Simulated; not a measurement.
Input (RPA@PBE/cc-pV(Q+d)Z):
A basis named .json is the Basis Set Exchange file of that set.

Input:
```yaml
crystal:
  periodic: [false, false, false]
  atoms:
    - {symbol: P, position_ang: [0.00000000, 0.00000000, 0.00000000]}
basis:
  gaussian:
    orbitals: cc-pV_Q+d_Z.json
hamiltonian:
  xc: pbe
magnetization: {spin_polarized: true, initial_magnetization: 3}
correlation: {method: rpa, electrons: outside_noble_gas}
scf: {lower_state_search: full}
```

End of the output:

```
integrals: 0.02 GiB planned
401 factors; integrals over basis functions are off by at most 1.3e-4 eV
mean field: 0.12 GiB planned
mean field evaluation 1: about -9281.9741 eV, gradient 3.9e0 eV
mean field evaluation 2: about -9281.9740 eV, gradient 3.9e0 eV
mean field evaluation 4: about -9282.0969 eV, gradient 2.0e-1 eV
mean field evaluation 8: about -9282.0971 eV, gradient 4.6e-4 eV
mean field evaluation 16: about -9282.0237 eV, gradient 3.6e0 eV
mean field evaluation 32: about -9282.0960 eV, gradient 5.8e-1 eV
mean field -9282.09710685 eV, -341.1107770454 hartree, gradient 6.9e-7 eV, S^2 3.750475; 2 other end points of the search recorded, 0 dependent functions left out
5 core orbitals not correlated
reference -9271.28198885 eV, -340.7133287897 hartree; 4, 1 occupied and 55, 58 virtual orbitals, 401 factors
Total energy: -9276.44441813 eV, -340.9030445663 hartree
```
